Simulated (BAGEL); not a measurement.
# C3H2FN (SMILES C=C(F)C#N): HF/6-31G(d) (density fitting with qzvpp-jkfit, spherical functions)

Aim: the vertical ionisation energy of C3H2FN at HF/6-31G* (density fitting with qzvpp-jkfit, spherical functions), from 2 runs. 

The calculation is run with BAGEL 1.2.2.

2 further runs of the same task are left out: 2 set aside as unsound or not needed.

## (1) The molecule

The species is C3H2FN (7 atoms), meant as a singlet with charge 0. SMILES: `C=C(F)C#N`. The coordinates come from a GFN2-xTB relaxation.

Bond lengths: C1–C2 1.327 Å, C2–F3 1.346 Å, C2–C4 1.421 Å, C4–N5 1.145 Å, C1–H6 1.074 Å, C1–H7 1.076 Å. Angles: C1–C2–F3 121.3°, C1–C2–C4 124.0°, F3–C2–C4 114.6°, C2–C4–N5 179.4°, C2–C1–H6 120.6°, C2–C1–H7 120.9°, H6–C1–H7 118.5°.

## (2) A single-point energy at HF/6-31G(d) (density fitting with qzvpp-jkfit, spherical functions)

Contents of input.json:

```json
{ "bagel" : [

{
  "title" : "molecule",
  "basis" : "6-31gs.json",
  "df_basis" : "qzvpp-jkfit",
  "angstrom" : "true",
  "geometry" : [
    { "atom" : "C", "xyz" : [       0.811480,      -0.135480,       0.675270 ] },
    { "atom" : "C", "xyz" : [      -0.170530,      -0.354170,      -0.189770 ] },
    { "atom" : "F", "xyz" : [      -0.473520,      -1.597990,      -0.604850 ] },
    { "atom" : "C", "xyz" : [      -0.979290,       0.671270,      -0.750470 ] },
    { "atom" : "N", "xyz" : [      -1.623990,       1.504920,      -1.196950 ] },
    { "atom" : "H", "xyz" : [       1.043180,       0.862200,       0.998460 ] },
    { "atom" : "H", "xyz" : [       1.392680,      -0.950760,       1.068310 ] }
  ]
},

{ "title" : "hf" },

{ "title" : "print", "file" : "orbitals.molden", "orbitals" : "true" }

]}
```

The basis set 6-31G* is read from a file made from the Basis Set Exchange's data (not shown).

Launch:

```sh
$ BAGEL_NUM_THREADS=1 BAGEL input.json > input.out
```

The program printed:

```text
* using 1 threads per process

  ===============================================================
  ===============================================================

  *** Geometry ***

  { "atom" : "C", "xyz" : [      1.533475,     -0.256020,      1.276075 ] },
  { "atom" : "C", "xyz" : [     -0.322255,     -0.669284,     -0.358613 ] },
  { "atom" : "F", "xyz" : [     -0.894823,     -3.019763,     -1.143001 ] },
  { "atom" : "C", "xyz" : [     -1.850590,      1.268516,     -1.418183 ] },
  { "atom" : "N", "xyz" : [     -3.068896,      2.843887,     -2.261908 ] },
  { "atom" : "H", "xyz" : [      1.971324,      1.629322,      1.886816 ] },
  { "atom" : "H", "xyz" : [      2.631784,     -1.796676,      2.018813 ] },

  Number of auxiliary basis functions:      415

  Since a DF basis is specified, we compute 2- and 3-index integrals:
    o Being stored without compression. Storage requirement is 0.018 GB

  Number of basis functions:       74
  Number of electrons      :       36

    * METHOD: MOLECULE                             0.40

  *** RHF ***

  === Nuclear Repulsion ===
   142.2618623966

      * DIIS with orbital gradients will be used.

  === RHF iteration (6-31gs.json) ===
      0       -268.35820563          0.02533142           0.06
      1       -268.45207093          0.02270861           0.07
      2       -268.60209625          0.00245310           0.06
      3       -268.60503508          0.00104370           0.05
      4       -268.60548676          0.00021895           0.05
      5       -268.60551931          0.00009391           0.06
      6       -268.60552542          0.00003207           0.05
      7       -268.60552656          0.00001294           0.05
      8       -268.60552674          0.00000802           0.06
      9       -268.60552678          0.00000445           0.06
     10       -268.60552681          0.00000184           0.07
     11       -268.60552682          0.00000071           0.07
     12       -268.60552682          0.00000024           0.07
     13       -268.60552682          0.00000010           0.07
     14       -268.60552682          0.00000005           0.07
     15       -268.60552682          0.00000002           0.06
     16       -268.60552682          0.00000001           0.06
     17       -268.60552682          0.00000000           0.07
    * SCF iteration converged.

    * Permanent dipole moment:
           (   -1.058328,     0.362350,    -0.858051) a.u.

    * METHOD: HF                                   1.28

    * METHOD: PRINT                                0.01

  ===============================================================
```

Run time: 2.1 s. Hardware: 1 thread of Intel Xeon at 2.50GHz (Skylake/Cascade Lake), shared host.

## (3) The doublet cation, same level

Contents of input.json:

```json
{ "bagel": [

{
  "title": "molecule",
  "basis": "6-31gs.json",
  "df_basis": "qzvpp-jkfit",
  "angstrom": true,
  "geometry": [
    { "atom": "C", "xyz": [    0.811480,   -0.135480,    0.675270 ] },
    { "atom": "C", "xyz": [   -0.170530,   -0.354170,   -0.189770 ] },
    { "atom": "F", "xyz": [   -0.473520,   -1.597990,   -0.604850 ] },
    { "atom": "C", "xyz": [   -0.979290,    0.671270,   -0.750470 ] },
    { "atom": "N", "xyz": [   -1.623990,    1.504920,   -1.196950 ] },
    { "atom": "H", "xyz": [    1.043180,    0.862200,    0.998460 ] },
    { "atom": "H", "xyz": [    1.392680,   -0.950760,    1.068310 ] }
  ]
},
{
  "title": "uhf",
  "charge": 1,
  "nopen": 1
},
{
  "title": "print",
  "file": "orbitals.molden",
  "orbitals": true
}

]}
```

The basis set 6-31G* is read from a file made from the Basis Set Exchange's data (not shown).

Launch:

```sh
$ BAGEL_NUM_THREADS=1 BAGEL input.json > input.out
```

The program printed:

```text
* using 1 threads per process

  ===============================================================
  ===============================================================

  *** Geometry ***

  { "atom" : "C", "xyz" : [      1.533475,     -0.256020,      1.276075 ] },
  { "atom" : "C", "xyz" : [     -0.322255,     -0.669284,     -0.358613 ] },
  { "atom" : "F", "xyz" : [     -0.894823,     -3.019763,     -1.143001 ] },
  { "atom" : "C", "xyz" : [     -1.850590,      1.268516,     -1.418183 ] },
  { "atom" : "N", "xyz" : [     -3.068896,      2.843887,     -2.261908 ] },
  { "atom" : "H", "xyz" : [      1.971324,      1.629322,      1.886816 ] },
  { "atom" : "H", "xyz" : [      2.631784,     -1.796676,      2.018813 ] },

  Number of auxiliary basis functions:      415

  Since a DF basis is specified, we compute 2- and 3-index integrals:
    o Being stored without compression. Storage requirement is 0.018 GB

  Number of basis functions:       74
  Number of electrons      :       36

    * METHOD: MOLECULE                             0.49

  *** Open-shell HF ***

  === Nuclear Repulsion ===
   142.2618623966

      * DIIS with orbital gradients will be used.

  === UHF iteration (6-31gs.json) ===
      0       -267.92045267          0.05876936           0.15
      1       -267.99795130          0.05713782           0.12
      2       -268.01677553          0.05395280           0.15
      3       -268.24257242          0.00371506           0.15
      4       -268.24461071          0.00163453           0.15
      5       -268.24550867          0.00049746           0.17
      6       -268.24600004          0.00030829           0.17
      7       -268.24647276          0.00029474           0.18
      8       -268.24691711          0.00027586           0.17
      9       -268.24748505          0.00025677           0.17
     10       -268.24841165          0.00018753           0.15
     11       -268.24883538          0.00008924           0.15
     12       -268.24895588          0.00004956           0.15
     13       -268.24898050          0.00003501           0.15
     14       -268.24904909          0.00001982           0.14
     15       -268.24906867          0.00001744           0.13
     16       -268.24911272          0.00001622           0.13
     17       -268.24914956          0.00001464           0.15
     18       -268.24917462          0.00001250           0.15
     19       -268.24918248          0.00000946           0.16
     20       -268.24918232          0.00000729           0.15
     21       -268.24917761          0.00000579           0.17
     22       -268.24917550          0.00000469           0.16
     23       -268.24917669          0.00000392           0.13
     24       -268.24918173          0.00000298           0.15
     25       -268.24918387          0.00000128           0.12
     26       -268.24918380          0.00000092           0.15
     27       -268.24918391          0.00000066           0.13
     28       -268.24918390          0.00000039           0.15
     29       -268.24918391          0.00000020           0.14
     30       -268.24918391          0.00000013           0.17
     31       -268.24918391          0.00000006           0.15
     32       -268.24918391          0.00000004           0.16
     33       -268.24918391          0.00000003           0.16
     34       -268.24918391          0.00000002           0.17
     35       -268.24918391          0.00000001           0.15
     36       -268.24918391          0.00000001           0.16
    * SCF iteration converged.

    * S^2 (UHF) is 0.9331

    * Permanent dipole moment:
           (   -1.665809,    -0.004310,    -1.422296) a.u.

    * METHOD: UHF                                  5.90

    * METHOD: PRINT                                0.01

  ===============================================================
```

Run time: 6.9 s. Hardware: 1 thread of Intel Xeon at 2.50GHz (Skylake/Cascade Lake), shared host.

## (4) Results

At HF/6-31G* (density fitting with qzvpp-jkfit, spherical functions):

| quantity | value |
| --- | --- |
| singlet C3H2FN: total energy | -268.60553 Eh |
| singlet C3H2FN: dipole moment | 3.58 D |
| singlet C3H2FN: HOMO energy | -10.95 eV |
| singlet C3H2FN: LUMO energy | 2.44 eV |
| singlet C3H2FN: HOMO–LUMO gap | 13.40 eV |
| doublet cation: total energy | -268.24918 Eh |
| doublet cation: ⟨S²⟩ | 0.933 |
| vertical ionisation energy (to the doublet cation) | 9.697 eV |

The vertical ionisation energy comes to 9.70 eV (224 kcal/mol). The negative HOMO energy of the first species, 10.95 eV, lies 1.26 eV above that difference. ⟨S²⟩ (doublet cation) is 0.93 where a pure doublet has 0.75: the reference is spin-contaminated.
